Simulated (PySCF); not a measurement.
# AlSiH4Cl (SMILES [SiH3][AlH][Cl]) at CCSD(T)/6-31G(d) (spherical functions)

Aim: the vertical ionisation energy of AlSiH4Cl at CCSD(T)/6-31G* (spherical functions), from 2 runs. Input form: a Python script.

The calculation is run with PySCF 2.14.0.

**1. The structure to begin with**

AlSiH4Cl: 7 atoms, total charge 0, spin state singlet. SMILES: `[SiH3][AlH][Cl]`. The shape is that of a PBE0-D4/def2-TZVP optimisation.

Bond lengths: Si1–Al2 2.446 Å, Al2–Cl3 2.104 Å, Si1–H4 1.490 Å, Si1–H5 1.490 Å, Si1–H6 1.489 Å, Al2–H7 1.581 Å. Angles: Si1–Al2–Cl3 116.2°, Si1–Al2–H7 127.5°, Cl3–Al2–H7 116.3°, Al2–Si1–H4 110.2°, Al2–Si1–H5 110.2°, Al2–Si1–H6 112.2°, H4–Si1–H5 107.8°, H4–Si1–H6 108.2°, H5–Si1–H6 108.1°.

**2. A single-point energy at CCSD(T)/6-31G(d) (spherical functions)**

Contents of input.py:

```python
from pyscf import gto, scf, cc

mol = gto.M(
    atom='''
Si    -0.861200     0.582500    -0.311200
Al     1.094800    -0.612400     0.543100
Cl     1.783400    -2.223100    -0.622900
H     -2.012700    -0.351800    -0.455300
H     -0.567600     1.154700    -1.655100
H     -1.276600     1.696100     0.586300
H      1.901100    -0.314000     1.869500
''',
    verbose=3,
    charge=0,
    max_memory=1860,
    basis='6-31g*',
)

mf = scf.RHF(mol)
mf.conv_tol = 1e-10
mf.kernel()
if not mf.converged:
    mf = mf.newton().run(mf.mo_coeff, mf.mo_occ)

mycc = cc.CCSD(mf, frozen=15)
mycc.kernel()
e_t = mycc.ccsd_t()
etot = mycc.e_tot + e_t
print(f'total energy: {etot:.8f} hartree')
```

The run is started by

```console
$ OMP_NUM_THREADS=1 python input.py
```

Log:

```text
converged SCF energy = -992.686420719044
E(CCSD) = -992.9846148974492  E_corr = -0.2981941784053754
CCSD(T) correction = -0.00728629674042632
total energy: -992.99190119 hartree
```

Wall time 1.8 s (1 thread of Intel Xeon 6975P-C (Granite Rapids), shared host); peak memory 0.16 GiB.

**3. The doublet cation at the same level**

Contents of input.xyz:

```xyz
7
AlClH4Si
Si    -0.861200     0.582500    -0.311200
Al     1.094800    -0.612400     0.543100
Cl     1.783400    -2.223100    -0.622900
H     -2.012700    -0.351800    -0.455300
H     -0.567600     1.154700    -1.655100
H     -1.276600     1.696100     0.586300
H      1.901100    -0.314000     1.869500
```

Contents of run.py:

```python
from pyscf import gto, scf, cc

system = gto.M(
    atom='input.xyz',
    max_memory=1860,
    spin=1,
    charge=1,
    verbose=3,
    basis='6-31g*',
)

hf = scf.UHF(system)
hf.conv_tol = 1e-10
hf.kernel()
if not hf.converged:
    hf = hf.newton().run(hf.mo_coeff, hf.mo_occ)

mycc = cc.CCSD(hf, frozen=15)
mycc.kernel()
e_t = mycc.ccsd_t()
e_tot = mycc.e_tot + e_t
print(f'total energy: {e_tot:.8f} hartree')
```

The run is started by

```console
$ OMP_NUM_THREADS=1 python run.py
```

Log:

```text
converged SCF energy = -992.338402334268  <S^2> = 0.77281627  2S+1 = 2.0226876
E(UCCSD) = -992.6295963577742  E_corr = -0.2911940235059264
UCCSD(T) correction = -0.00862668146587622
total energy: -992.63822304 hartree
```

Run time: 6.3 s. Hardware: 1 thread of Intel Xeon 6975P-C (Granite Rapids), shared host; peak memory 0.33 GiB.

**4. Summary of results**

Level: CCSD(T)/6-31G* (spherical functions), 15 core orbitals frozen.

| quantity | value |
| --- | --- |
| singlet AlSiH4Cl: total energy | -992.99190 Eh |
| singlet AlSiH4Cl: dipole moment (Hartree–Fock density) | 1.80 D |
| singlet AlSiH4Cl: HOMO energy (Hartree–Fock orbitals) | -10.42 eV |
| singlet AlSiH4Cl: LUMO energy (Hartree–Fock orbitals) | 0.75 eV |
| singlet AlSiH4Cl: HOMO–LUMO gap (Hartree–Fock orbitals) | 11.17 eV |
| singlet AlSiH4Cl: correlation energy (15 core orbitals frozen) | -305.5 mEh |
| singlet AlSiH4Cl: (T) correction | -7.29 mEh |
| singlet AlSiH4Cl: T1 diagnostic | 0.014 |
| doublet cation: total energy | -992.63822 Eh |
| doublet cation: HOMO energy (Hartree–Fock orbitals) (highest over α and β) | -17.29 eV |
| doublet cation: LUMO energy (Hartree–Fock orbitals) (lowest over α and β) | -8.53 eV |
| doublet cation: correlation energy (15 core orbitals frozen) | -299.8 mEh |
| doublet cation: (T) correction | -8.63 mEh |
| doublet cation: ⟨S²⟩ of the reference determinant | 0.773 |
| doublet cation: T1 diagnostic | 0.030 |
| vertical ionisation energy (to the doublet cation) | 9.624 eV |

The vertical ionisation energy comes to 9.62 eV (929 kJ/mol). Mulliken charges (singlet AlSiH4Cl) of the mean-field density run from -0.36 on Cl3 to +0.62 on Al2. The triples (singlet AlSiH4Cl) make up 2.4 % of the correlation energy. The triples (doublet cation) make up 2.9 % of the correlation energy.
